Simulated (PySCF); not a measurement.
# Si2H4 (SMILES [SiH][SiH3]) at UCCSD(T)/STO-6G

Aim: the vertical triplet–singlet gap of Si2H4 at UCCSD(T)/STO-6G, from 2 runs. The job is set up through a Python script.

The calculation is run with PySCF 2.14.0.

4 further runs of the same task are left out: 4 set aside as unsound or not needed.

## Step 1: The molecule

Si2H4 has 6 atoms, charge 0, and is taken as a triplet. As SMILES, `[SiH][SiH3]`. The coordinates come from a GFN2-xTB relaxation.

Bond lengths: Si1–Si2 2.254 Å, Si1–H3 1.473 Å, Si2–H4 1.467 Å, Si2–H5 1.474 Å, Si2–H6 1.474 Å. Angles: Si1–Si2–H4 105.5°, Si1–Si2–H5 115.5°, Si1–Si2–H6 115.4°, Si2–Si1–H3 128.8°, H4–Si2–H5 107.9°, H4–Si2–H6 107.9°, H5–Si2–H6 104.3°.

## Step 2: A single-point energy at UCCSD(T)/STO-6G

job.py

```python
from pyscf import gto, scf, cc

mol = gto.M(
    atom=[
    ('Si', (0.322720, -1.575880, 0.287350)),
    ('Si', (-0.300130, 0.523270, -0.245660)),
    ('H', (1.427930, -2.017820, 1.155760)),
    ('H', (-1.456530, 0.376070, -1.136010)),
    ('H', (0.714920, 1.325330, -0.951090)),
    ('H', (-0.708920, 1.369020, 0.889660)),
],
    basis='sto-6g',
    max_memory=1860,
    verbose=3,
    spin=2,
)

mf = scf.UHF(mol)
mf.conv_tol = 1e-10
mf.kernel()
if not mf.converged:
    mf = mf.newton().run(mf.mo_coeff, mf.mo_occ)

mycc = cc.CCSD(mf, frozen=10)
mycc.kernel()
e_t = mycc.ccsd_t()
e_tot = mycc.e_tot + e_t
print('Final energy', e_tot)
```

The run is started by

```
$ OMP_NUM_THREADS=1 python job.py
```

Output:

```text
WARN: HOMO 0.0231692839737394 >= LUMO -0.0802622774362003

converged SCF energy = -578.015480003065  <S^2> = 2.0058552  2S+1 = 3.0039009
E(UCCSD) = -578.1035744845442  E_corr = -0.08809448147955305
UCCSD(T) correction = -0.000672401222054526
Final energy -578.1042468857662
```

Run time: 1.2 s. Hardware: 1 thread of Arm Neoverse V1, shared host; peak memory 0.1 GiB.

## Step 3: The singlet at the same level

job.py

```python
from pyscf import gto, cc

mol = gto.Mole()
mol.atom = '''
Si     0.609852    -2.977982     0.543013
Si    -0.567164     0.988837    -0.464230
H      2.698397    -3.813127     2.184070
H     -2.752443     0.710669    -2.146748
H      1.351003     2.504511    -1.797300
H     -1.339665     2.587073     1.681214
'''
mol.charge = 0
mol.basis = 'sto-6g'
mol.max_memory = 1860
mol.verbose = 4
mol.unit = 'bohr'
mol.build()

hf = mol.RHF()
hf.conv_tol = 1e-10
hf.kernel()
if not hf.converged:
    hf = hf.newton().run(hf.mo_coeff, hf.mo_occ)

mycc = cc.CCSD(hf, frozen=10)
mycc.kernel()
e_t = mycc.ccsd_t()
e_tot = mycc.e_tot + e_t
print('E(%s) = %.9f' % ('CCSD(T)', e_tot))
```

The run is started by

```
$ OMP_NUM_THREADS=1 python job.py
```

Output:

```text
PySCF version 2.14.0

[... 56 lines left out ...]
converged SCF energy = -577.988762603149
[... 12 lines left out ...]
Init t2, MP2 energy = -578.056673803624  E_corr(MP2) -0.0679112004754567
[... 13 lines left out ...]
CCSD converged
[... 2 lines left out ...]
E(CCSD(T)) = -578.093814100
```

Run time: 1.3 s. Hardware: 1 thread of Arm Neoverse V1, shared host; peak memory 0.12 GiB.

## Step 4: Outcome

At UCCSD(T)/STO-6G, 10 core orbitals frozen:

| quantity | value |
| --- | --- |
| triplet: total energy | -578.10425 Eh |
| triplet: dipole moment (Hartree–Fock density) | 0.84 D |
| triplet: HOMO energy (Hartree–Fock orbitals) (highest over α and β) | -5.23 eV |
| triplet: LUMO energy (Hartree–Fock orbitals) (lowest over α and β) | 6.31 eV |
| triplet: correlation energy (10 core orbitals frozen) | -88.8 mEh |
| triplet: (T) correction | -0.67 mEh |
| triplet: ⟨S²⟩ of the reference determinant | 2.006 |
| triplet: T1 diagnostic | 0.005 |
| singlet: total energy | -578.09381 Eh |
| singlet: dipole moment (Hartree–Fock density) | 1.03 D |
| singlet: HOMO energy (Hartree–Fock orbitals) | -4.29 eV |
| singlet: LUMO energy (Hartree–Fock orbitals) | 5.77 eV |
| singlet: HOMO–LUMO gap (Hartree–Fock orbitals) | 10.06 eV |
| singlet: correlation energy (10 core orbitals frozen) | -105.1 mEh |
| singlet: (T) correction | -0.77 mEh |
| singlet: T1 diagnostic | 0.009 |
| vertical energy of the singlet above the triplet | 0.284 eV |

What this shows: At this shape the singlet lies 0.28 eV (6.5 kcal/mol) above the triplet. In a minimal basis such a difference can be off by several eV, whatever the method. The triples (triplet) make up 0.8 % of the correlation energy. The triples (singlet) make up 0.7 % of the correlation energy.
